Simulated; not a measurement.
# Structure relaxation of Mg2Au

Level of theory: DFT PBE, scalar-relativistic, plane waves, PAW. Cutoff 420 eV, Γ-centred k mesh, Gaussian smearing, no spin polarisation in the final step.

Mg2Au was placed on the anti-beta-cristobalite structure type (Fd-3m, No. 227), with Au in place of Si, Mg in place of O, at a guessed volume.

```xyz
6
Lattice="0.0000 4.0468 4.0468 4.0468 0.0000 4.0468 4.0468 4.0468 0.0000" Properties=species:S:1:pos:R:3 pbc="T T T"
Mg    5.0585    5.0585    5.0585
Mg    5.0585    3.0351    3.0351
Mg    3.0351    3.0351    5.0585
Mg    3.0351    5.0585    3.0351
Au    4.0468    4.0468    4.0468
Au    6.0702    6.0702    6.0702
```

Cell and atoms relax at zero pressure; the relaxation can't lower the symmetry of the start. After a coarse first stage the cell is made exact in the group found at 0.06 Å.

Energies over the elements count from the elements' standard structures at the same level, with no empirical corrections.

What does it relax into?

It keeps Fd-3m (No. 227). The result has the beta-cristobalite structure. Conventional cell: a = 11.909 Å. Mg has 2 Au at 2.58 Å; around Au lie 4 Mg at 2.58 Å.

```xyz
6
Lattice="0.0000 5.9543 5.9543 5.9543 0.0000 5.9543 5.9543 5.9543 0.0000" Properties=species:S:1:pos:R:3 pbc="T T T"
Mg    7.4429    7.4429    7.4429
Mg    7.4429    4.4657    4.4657
Mg    4.4657    4.4657    7.4429
Mg    4.4657    7.4429    4.4657
Au    5.9543    5.9543    5.9543
Au    8.9315    8.9315    8.9315
```

What are its volume, energy, density and gap?

The volume per atom is 70.37 Å³ and the density is 1.93 g/cm³. The energy over the elements is 0.36 eV/atom and the gap on the 6×6×6 mesh is 0 eV (a metal).

The final run used a 6×6×6 mesh on its 6-atom cell and 0.10 eV smearing. The k mesh leaves about 4 meV/atom of noise in metals. Spin–orbit coupling is left out. Symmetry constrained the relaxation, so the result can be a saddle point. The steps took roughly 3 core-minutes in all.